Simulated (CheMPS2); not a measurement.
# AlNH2F (SMILES [NH2][Al][F]): a chain of runs, part 3 of 3

CheMPS2 1.8.12.

## (4) The singlet cation: the energy at DMRG/STO-3G (ground state) (run 14)

The input, integrals.py:

```python
from pyscf import ao2mo, gto, mcscf, mp, scf
from pyscf.tools import fcidump

mol = gto.M(atom=[
    ("N", (-0.384700, 0.499000, -0.263800)),
    ("Al", (0.632000, -0.282800, 0.949500)),
    ("F", (1.228700, -1.786800, 0.590000)),
    ("H", (-0.804300, 1.408300, -0.162700)),
    ("H", (-0.621700, 0.088600, -1.154400)),
], basis="sto-3g", charge=1, verbose=3)
print("nao = %d" % (mol.nao))
mf = scf.RHF(mol)
mf.conv_tol = 1e-10
mf.max_cycle = 200
mf.kernel()
if not mf.converged:
    mf = mf.newton().run(mf.mo_coeff, mf.mo_occ)
print(f"E(HF) = {mf.e_tot:.10f}")
occ_no, mo = mcscf.addons.make_natural_orbitals(mp.MP2(mf, frozen=7).run())
mf.mo_coeff = mo
cas = mcscf.CASCI(mf, 14, 16)
h1, ecore = cas.get_h1eff()
fcidump.from_integrals("FCIDUMP", h1, cas.get_h2eff(), 14, 16, nuc=ecore, ms=0)
```

The input, dmrg.input:

```
FCIDUMP = FCIDUMP
GROUP = 0
MULTIPLICITY = 1
NELECTRONS = 16
IRREP = 0
EXCITATION = 0
SWEEP_STATES = 50, 100, 100
SWEEP_ENERGY_CONV = 1e-04, 1e-04, 1e-06
SWEEP_MAX_SWEEPS = 3, 4, 6
SWEEP_NOISE_PREFAC = 0.05, 0.005, 0.0
SWEEP_DVDSON_RTOL = 3e-04, 3e-04, 3e-05
NOCC = 0
NACT = 14
NVIR = 0
MOLCAS_FIEDLER = TRUE
PRINT_CORR = FALSE
TMP_FOLDER = .
```

The run is started by

```console
$ python integrals.py && chemps2 --file=dmrg.input
```

The log of the run:

```text
$ python integrals.py
nao = 21
converged SCF energy = -391.79598064315
E(HF) = -391.7959806432
E(RMP2) = -391.89844334047  E_corr = -0.102462697320157
E(SCS-RMP2) = -391.903085754694  E_corr = -0.107105111543445

$ chemps2 --file=dmrg.input

Running chemps2 version 1.8.12 () with the following options:

   FCIDUMP            = FCIDUMP
   GROUP              = c1
   MULTIPLICITY       = 1
   NELECTRONS         = 16
   IRREP              = A
   EXCITATION         = 0
   SWEEP_STATES       = [ 50 ; 100 ; 100 ]
   SWEEP_ENERGY_CONV  = [ 0.0001 ; 0.0001 ; 1e-06 ]
   SWEEP_MAX_SWEEPS   = [ 3 ; 4 ; 6 ]
   SWEEP_NOISE_PREFAC = [ 0.05 ; 0.005 ; 0 ]
   SWEEP_DVDSON_RTOL  = [ 0.0003 ; 0.0003 ; 3e-05 ]
   NOCC               = [ 0 ]
   NACT               = [ 14 ]
   NVIR               = [ 0 ]
   MOLCAS_2RDM        =
   MOLCAS_3RDM        =
   MOLCAS_F4RDM       =
   MOLCAS_FOCK        =
   MOLCAS_FIEDLER     = TRUE
   MOLCAS_MPS         = FALSE
   MOLCAS_STATE_AVG   = FALSE
   PRINT_CORR         = FALSE
   TMP_FOLDER         = .

CheMPS2::Hamiltonian : Reading FCIDUMP file FCIDUMP
CheMPS2::Hamiltonian : Finished reading FCIDUMP file FCIDUMP
   EdmistonRuedenberg::FiedlerGlobal : Cost function at start = 145.520529318296
   EdmistonRuedenberg::FiedlerGlobal : Cost function at end   = 89.1739321919634
   EdmistonRuedenberg::FiedlerGlobal : Reordering = [ 2, 0, 7, 9, 8, 1, 10, 6, 13, 3, 4, 12, 5, 11 ].

   CheMPS2: a spin-adapted implementation of DMRG for ab initio quantum chemistry

   Stats: nIt(DAVIDSON) = 7
Energy at sites (12, 13) is -386.263361410796
   Stats: nIt(DAVIDSON) = 9
Energy at sites (11, 12) is -386.953214549182
   Stats: nIt(DAVIDSON) = 9
Energy at sites (10, 11) is -387.688612222817
   Stats: nIt(DAVIDSON) = 10
Energy at sites (9, 10) is -388.243573777732
   Stats: nIt(DAVIDSON) = 18
Energy at sites (8, 9) is -388.79946542066
   Stats: nIt(DAVIDSON) = 16
Energy at sites (7, 8) is -389.161235723367
   Stats: nIt(DAVIDSON) = 16
Energy at sites (6, 7) is -390.163697236281
   Stats: nIt(DAVIDSON) = 16
Energy at sites (5, 6) is -390.481905107852
   Stats: nIt(DAVIDSON) = 22
Energy at sites (4, 5) is -391.402336004819
   Stats: nIt(DAVIDSON) = 18
Energy at sites (3, 4) is -391.842045462893
   Stats: nIt(DAVIDSON) = 3
Energy at sites (2, 3) is -391.842000990922
   Stats: nIt(DAVIDSON) = 1
Energy at sites (1, 2) is -391.842000990922
******************************************************************
***  Information on left sweep 0 of instruction 0:
***     Elapsed wall time        = 10.891871 seconds
***     Minimum energy           = -391.842045462893
***     Maximum discarded weight = 0
******************************************************************
   Stats: nIt(DAVIDSON) = 1
Energy at sites (0, 1) is -391.842000990922
   Stats: nIt(DAVIDSON) = 1
Energy at sites (1, 2) is -391.842000990922
   Stats: nIt(DAVIDSON) = 1
Energy at sites (2, 3) is -391.842000990922
   Stats: nIt(DAVIDSON) = 4
Energy at sites (3, 4) is -391.842045450139
   Stats: nIt(DAVIDSON) = 9
Energy at sites (4, 5) is -391.842750911191
   Stats: nIt(DAVIDSON) = 9
Energy at sites (5, 6) is -391.864409147617
   Stats: nIt(DAVIDSON) = 11
Energy at sites (6, 7) is -391.880424171867
   Stats: nIt(DAVIDSON) = 10
Energy at sites (7, 8) is -391.893524777312
   Stats: nIt(DAVIDSON) = 10
Energy at sites (8, 9) is -391.918192943099
   Stats: nIt(DAVIDSON) = 7
Energy at sites (9, 10) is -391.925871992289
   Stats: nIt(DAVIDSON) = 3
Energy at sites (10, 11) is -391.925787577265
   Stats: nIt(DAVIDSON) = 1
Energy at sites (11, 12) is -391.925787577265
******************************************************************
***  Information on right sweep 0 of instruction 0:
***     Elapsed wall time        = 3.167229 seconds
***     Minimum energy           = -391.925871992289
***     Maximum discarded weight = 2.60181119977809e-05
***     Energy difference with respect to previous leftright sweep = 391.925787577265
******************************************************************
[... 12 site updates ...]
******************************************************************
***  Information on left sweep 1 of instruction 0:
***     Elapsed wall time        = 1.683838 seconds
***     Minimum energy           = -391.92983988559
***     Maximum discarded weight = 9.46984462488742e-05
******************************************************************
[... 12 site updates ...]
******************************************************************
***  Information on right sweep 1 of instruction 0:
***     Elapsed wall time        = 1.454557 seconds
***     Minimum energy           = -391.930668334243
***     Maximum discarded weight = 0.000152431689975138
***     Energy difference with respect to previous leftright sweep = 0.00458061122810705
******************************************************************
[... 12 site updates ...]
******************************************************************
***  Information on left sweep 2 of instruction 0:
***     Elapsed wall time        = 1.355419 seconds
***     Minimum energy           = -391.930799728218
***     Maximum discarded weight = 0.000161714237750858
******************************************************************
[... 12 site updates ...]
******************************************************************
***  Information on right sweep 2 of instruction 0:
***     Elapsed wall time        = 1.266056 seconds
***     Minimum energy           = -391.9308025804
***     Maximum discarded weight = 0.000144645078483887
***     Energy difference with respect to previous leftright sweep = 6.30387742148741e-05
******************************************************************
***  Information on completed instruction 0:
***     The reduced virtual dimension DSU(2)               = 50
***     The total number of reduced MPS variables          = 8486
***     Minimum energy encountered during all instructions = -391.9308025804
***     Minimum energy encountered during the last sweep   = -391.9308025804
***     Maximum discarded weight during the last sweep     = 0.000144645078483887
******************************************************************
[... 12 site updates ...]
******************************************************************
***  Information on left sweep 0 of instruction 1:
***     Elapsed wall time        = 2.293607 seconds
***     Minimum energy           = -391.931968198645
***     Maximum discarded weight = 1.10901468166401e-05
******************************************************************
[... 12 site updates ...]
******************************************************************
***  Information on right sweep 0 of instruction 1:
***     Elapsed wall time        = 2.724543 seconds
***     Minimum energy           = -391.932237816251
***     Maximum discarded weight = 3.20826553081346e-05
***     Energy difference with respect to previous leftright sweep = 0.00177455378610603
******************************************************************
[... 12 site updates ...]
******************************************************************
***  Information on left sweep 1 of instruction 1:
***     Elapsed wall time        = 2.491737 seconds
***     Minimum energy           = -391.93234179567
***     Maximum discarded weight = 3.43049248891903e-05
******************************************************************
[... 12 site updates ...]
******************************************************************
***  Information on right sweep 1 of instruction 1:
***     Elapsed wall time        = 2.390921 seconds
***     Minimum energy           = -391.932350912338
***     Maximum discarded weight = 3.50048417966331e-05
***     Energy difference with respect to previous leftright sweep = 5.38207930844692e-05
******************************************************************
***  Information on completed instruction 1:
***     The reduced virtual dimension DSU(2)               = 100
***     The total number of reduced MPS variables          = 27430
***     Minimum energy encountered during all instructions = -391.932350912338
***     Minimum energy encountered during the last sweep   = -391.932350912338
***     Maximum discarded weight during the last sweep     = 3.50048417966331e-05
******************************************************************
[... 12 site updates ...]
******************************************************************
***  Information on left sweep 0 of instruction 2:
***     Elapsed wall time        = 3.961868 seconds
***     Minimum energy           = -391.93237356982
***     Maximum discarded weight = 3.57097322852433e-05
******************************************************************
[... 12 site updates ...]
******************************************************************
***  Information on right sweep 0 of instruction 2:
***     Elapsed wall time        = 3.958444 seconds
***     Minimum energy           = -391.93237617896
***     Maximum discarded weight = 3.6229068338108e-05
***     Energy difference with respect to previous leftright sweep = 1.11464256633553e-05
******************************************************************
[... 12 site updates ...]
******************************************************************
***  Information on left sweep 1 of instruction 2:
***     Elapsed wall time        = 3.828525 seconds
***     Minimum energy           = -391.932380306395
***     Maximum discarded weight = 3.64967112001572e-05
******************************************************************
[... 12 site updates ...]
******************************************************************
***  Information on right sweep 1 of instruction 2:
***     Elapsed wall time        = 3.95032 seconds
***     Minimum energy           = -391.932380563195
***     Maximum discarded weight = 3.73568276010566e-05
***     Energy difference with respect to previous leftright sweep = 4.57924028296475e-06
******************************************************************
[... 12 site updates ...]
******************************************************************
***  Information on left sweep 2 of instruction 2:
***     Elapsed wall time        = 3.839881 seconds
***     Minimum energy           = -391.932380795378
***     Maximum discarded weight = 3.74010520032976e-05
******************************************************************
[... 12 site updates ...]
******************************************************************
***  Information on right sweep 2 of instruction 2:
***     Elapsed wall time        = 3.946102 seconds
***     Minimum energy           = -391.932380478901
***     Maximum discarded weight = 3.71953768585895e-05
***     Energy difference with respect to previous leftright sweep = 3.25815449286893e-07
******************************************************************
***  Information on completed instruction 2:
***     The reduced virtual dimension DSU(2)               = 100
***     The total number of reduced MPS variables          = 27408
***     Minimum energy encountered during all instructions = -391.932380795378
***     Minimum energy encountered during the last sweep   = -391.932380478901
***     Maximum discarded weight during the last sweep     = 3.71953768585895e-05
******************************************************************
```

Wall time 55 s (1 thread of Arm Neoverse N1, shared host); peak memory 0.11 GiB.

## (5) Overview of the runs

```
run  bond dimension  bond dims  partner  energy (Eh)  wall time
  2              10    (5, 10)     base  -392.019587       15 s
  3              20   (10, 20)     base  -392.048047       24 s
  4              35   (17, 35)     base  -392.056321       36 s
  5              50   (25, 50)     base  -392.058559       36 s
  6              75   (37, 75)     base  -392.059523       46 s
  7             100  (50, 100)     base  -392.059917       66 s
  8               5     (4, 5)   cation  -391.855231      9.3 s
  9              10    (5, 10)   cation  -391.899211       14 s
 10              20   (10, 20)   cation  -391.922496       16 s
 11              35   (17, 35)   cation  -391.929291       27 s
 12              50   (25, 50)   cation  -391.930793       35 s
 13              75   (37, 75)   cation  -391.931914       42 s
 14             100  (50, 100)   cation  -391.932380       55 s
```

Convergence of the total energy of doublet AlNH2F with the bond dimension, against the last point:

```
bond dimension  from the last (mEh)  wall time
            10              +40.330       15 s
            20              +11.870       24 s
            35               +3.596       36 s
            50               +1.358       36 s
            75               +0.394       46 s
           100               +0.000       66 s
```

Convergence of the vertical ionisation energy (to the singlet cation) of doublet AlNH2F with the bond dimension, against the last point:

```
bond dimension  from the last (eV)  wall time
            10             -0.1948       29 s
            20             -0.0540       40 s
            35             -0.0138       63 s
            50             +0.0062       71 s
            75             +0.0020       88 s
           100             +0.0000      2 min
```

## (6) Results

The summary covers parts 1 to 3.

| quantity | value |
| --- | --- |
| singlet cation, run 14: total energy | -391.93238 Eh |
| vertical ionisation energy (to the singlet cation) (run 2, bond dimension 10) | 3.276 eV |
| vertical ionisation energy (to the singlet cation) (run 3, bond dimension 20) | 3.416 eV |
| vertical ionisation energy (to the singlet cation) (run 4, bond dimension 35) | 3.457 eV |
| vertical ionisation energy (to the singlet cation) (run 5, bond dimension 50) | 3.477 eV |
| vertical ionisation energy (to the singlet cation) (run 6, bond dimension 75) | 3.472 eV |
| vertical ionisation energy (to the singlet cation) (run 7, bond dimension 100) | 3.470 eV |

For the total energy of doublet AlNH2F to stay within 10 mEh of the last point, 35 is the first point of the series from which all later ones do (36 s against 66 s). For the total energy of doublet AlNH2F to stay within 2 mEh of the last point, 50 is the first point of the series from which all later ones do (36 s against 66 s). For the vertical ionisation energy (to the singlet cation) of doublet AlNH2F to stay within 0.1 eV of the last point, 20 is the first point of the series from which all later ones do (40 s against 2 min). For the vertical ionisation energy (to the singlet cation) of doublet AlNH2F to stay within 0.02 eV of the last point, 35 is the first point of the series from which all later ones do (63 s against 2 min). In runs 2, 3, 4, 5, 6, 7, 8, 9 and more the basis is minimal, so the values are rough. All runs together took 7 min, the longest 66 s.
